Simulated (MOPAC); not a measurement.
# PM6-ORG run of C3H7O (SMILES CC(C)[O])

Aim: the vertical ionisation energy of C3H7O at PM6-ORG, from 2 runs. 

Program for the calculation: MOPAC 23.2.5.

11 further runs of the same task are left out: 1 that didn't finish, 10 set aside as unsound or not needed.

## (1) The system as given

C3H7O: 11 atoms, total charge 0, spin state doublet. SMILES: `CC(C)[O]`. The shape was relaxed beforehand at PM6-ORG.

Bond lengths: C1–C2 1.542 Å, C2–C3 1.542 Å, C2–O4 1.349 Å, C1–H5 1.096 Å, C1–H6 1.095 Å, C1–H7 1.096 Å, C2–H8 1.130 Å, C3–H9 1.096 Å, C3–H10 1.096 Å, C3–H11 1.095 Å. Some angles: C1–C2–C3 111.5°, C1–C2–O4 112.4°, C3–C2–O4 112.4°, C1–C2–H8 108.7°, C3–C2–H8 108.7°, O4–C2–H8 102.7°, C2–C1–H5 111.4°, C2–C1–H6 111.2°, C2–C1–H7 111.5°, C2–C3–H9 111.5°.

## (2) Vibrational wavenumbers at PM6-ORG

The input, c3h7o.mop:

```
PM6-ORG DOUBLET FORCE THERMO AUX(PRECISION=6) THREADS=1
C3H7O, PM6-ORG

C     -0.270692 1     1.090536 1    -0.661703 1
C     -0.474221 1    -0.348024 1    -0.144652 1
C      0.672302 1    -0.779697 1     0.792023 1
O     -0.679036 1    -1.228890 1    -1.145124 1
H     -1.089212 1     1.396571 1    -1.322699 1
H     -0.227333 1     1.805973 1     0.166005 1
H      0.659343 1     1.183577 1    -1.234157 1
H     -1.447148 1    -0.392514 1     0.429025 1
H      1.640039 1    -0.758546 1     0.277908 1
H      0.524277 1    -1.801061 1     1.160065 1
H      0.741164 1    -0.119616 1     1.662889 1
```

Launch:

```bash
$ mopac c3h7o.mop
```

c3h7o.out, cut to the lines that bear on the results:

```text
MOPAC v23.2.5
PM6-ORG CALCULATION RESULTS
[...]
           Empirical Formula: C3 H7 O  =    11 atoms
      MOLECULAR POINT GROUP   :   Cs
[...]
 DIPOLE           X         Y         Z       TOTAL
 POINT-CHG.    -0.784     1.153     1.755     2.242
 HYBRID        -0.004     0.005    -0.102     0.102
 SUM           -0.787     1.158     1.653     2.166
          GRADIENT NORM =   0.09590
[...]
          ZERO POINT ENERGY      53.179 KCAL/MOL
[...]
 FREQUENCY           170.72         C  1 -- H  6         +17.1% (201.0%)      0.3%
[...]
 FREQUENCY           174.11         C  3 -- H 10         +16.9% (200.7%)      0.0%
[...]
 FREQUENCY          2853.02         C  3 -- H 10         +27.6% ( 53.0%)     97.6%
[...]
 FREQUENCY          2855.16         C  3 -- H 10         +28.7% ( 54.0%)     98.2%
[...]
 FREQUENCY          2855.17         C  1 -- H  6         +31.7% ( 56.8%)     99.3%
[...]
 FREQUENCY          2857.13         C  1 -- H  6         +31.1% ( 56.2%)     99.1%
[...]
   TEMP. (K)   PARTITION FUNCTION   H.O.F.    ENTHALPY  HEAT CAPACITY ENTROPY
                                   KCAL/MOL   CAL/MOLE    CAL/K/MOL  CAL/K/MOL
 298.00  VIB.     0.5793D+01                  1652.8167    12.9632     9.0371
         ROT.     0.4538D+05                   888.2803     2.9808    24.2893
         INT.     0.2629D+06                  2541.0970    15.9440    33.3263
         TRA.     0.4391D+27                  1480.4672     4.9680    38.1474
         TOT.                      -16.241    4021.5642    20.9120    71.4738
 200.00  VIB.     0.2444D+01                   650.8317     7.6836     5.0298
         ROT.     0.2495D+05                   596.1613     2.9808    23.1006
[...]
           FORCE CONSTANT IN CARTESIAN COORDINATES (Millidynes/A)
    ATOM   CHEMICAL       X               Y               Z
   NUMBER   SYMBOL  FORCE CONSTANT  FORCE CONSTANT  FORCE CONSTANT
      1       C        7.051516        7.571427        7.484271
      2       C        6.956457        7.428309        6.271201
      3       C        7.504050        7.118895        7.484269
      4       O        1.527000        2.562671        3.512537
      5       H        1.270056        3.620656        0.400555
      6       H        1.257239        1.225435        2.812586
      7       H        1.291286        1.170881        2.850303
      8       H        0.940165        1.321591        3.131448
      9       H        0.720704        1.741477        2.850289
     10       H        4.260609        0.630102        0.400557
[...]
 * JOB ENDED NORMALLY *
[...]
```

It took 0.42 s on 1 thread of AMD EPYC 9R45 (Zen 5), shared host.

## (3) The singlet cation: a single-point energy at PM6-ORG

The input, calc.mop:

```
PM6-ORG 1SCF DISP CHARGE=1 AUX(PRECISION=9) THREADS=1
C3H7O charge 1

C -0.270692 1 1.090536 1 -0.661703 1
C -0.474221 1 -0.348024 1 -0.144652 1
C 0.672302 1 -0.779697 1 0.792023 1
O -0.679036 1 -1.228890 1 -1.145124 1
H -1.089212 1 1.396571 1 -1.322699 1
H -0.227333 1 1.805973 1 0.166005 1
H 0.659343 1 1.183577 1 -1.234157 1
H -1.447148 1 -0.392514 1 0.429025 1
H 1.640039 1 -0.758546 1 0.277908 1
H 0.524277 1 -1.801061 1 1.160065 1
H 0.741164 1 -0.119616 1 1.662889 1
```

Launch:

```bash
$ mopac calc.mop
```

calc.out, cut to the lines that bear on the results:

```text
MOPAC v23.2.5
PM6-ORG CALCULATION RESULTS
[...]
           Empirical Formula: C3 H7 O  =    11 atoms
      MOLECULAR POINT GROUP   :   Cs
[...]
     SCF FIELD WAS ACHIEVED
[...]
                              SUM =        251.86967 KCAL/MOL = FINAL HEAT OF FORMATION
          TOTAL ENERGY            =       -746.64180 EV
          ELECTRONIC ENERGY       =      -2503.55107 EV
          CORE-CORE REPULSION     =       1756.90927 EV
          COSMO AREA              =        104.34 SQUARE ANGSTROMS
          COSMO VOLUME            =         88.87 CUBIC ANGSTROMS
          IONIZATION POTENTIAL    =         18.431376 EV
          HOMO LUMO ENERGIES (EV) =        -18.431-10.779
          NO. OF FILLED LEVELS    =         12
          MOLECULAR WEIGHT        =         59.0877         POINT GROUP:  Cs
[...]
              NET ATOMIC CHARGES AND DIPOLE CONTRIBUTIONS
  ATOM NO.   TYPE          CHARGE      No. of ELECS.   s-Pop       p-Pop
    1          C          -0.155939        4.1559     0.99553     3.16041
    2          C           0.124931        3.8751     1.07792     2.79714
    3          C          -0.154910        4.1549     0.99553     3.15938
    4          O           0.159747        5.8403     1.95477     3.88548
    5          H           0.112600        0.8874     0.88740
    6          H           0.117057        0.8829     0.88294
    7          H           0.129191        0.8708     0.87081
    8          H           0.308339        0.6917     0.69166
    9          H           0.129251        0.8707     0.87075
   10          H           0.112597        0.8874     0.88740
   11          H           0.117135        0.8829     0.88287
 DIPOLE           X         Y         Z       TOTAL
 POINT-CHG.    -0.947     0.550     1.334     1.726
 HYBRID        -0.334    -0.305    -0.177     0.486
 SUM           -1.281     0.245     1.156     1.743
[...]
 * JOB ENDED NORMALLY *
[...]
```

It took 0.04 s on 1 thread of AMD EPYC 9R45 (Zen 5), shared host.

## (4) Outcome

At PM6-ORG:

| quantity | value |
| --- | --- |
| run 2, PM6-ORG: heat of formation | -16.2 kcal/mol |
| run 2, PM6-ORG: lowest harmonic wavenumber | 171 cm⁻¹ |
| run 2, PM6-ORG: highest harmonic wavenumber | 2857 cm⁻¹ |
| run 2, PM6-ORG: zero-point energy | 222.5 kJ/mol |
| singlet cation: total energy | -27.43858 Eh |
| singlet cation: HOMO energy | -18.43 eV |
| singlet cation: LUMO energy | -10.78 eV |
| singlet cation: HOMO–LUMO gap | 7.65 eV |
| singlet cation: dispersion energy | -68.93 kJ/mol |
| singlet cation: heat of formation | 251.9 kcal/mol |
| vertical ionisation energy (to the singlet cation) | 11.626 eV |

What this shows: Removing an electron at fixed nuclei costs 11.63 eV (268 kcal/mol). Only the singlet of the ionised species was computed; a triplet could lie lower. All 27 modes (run 2, PM6-ORG) are real, so the shape is a minimum at this level.
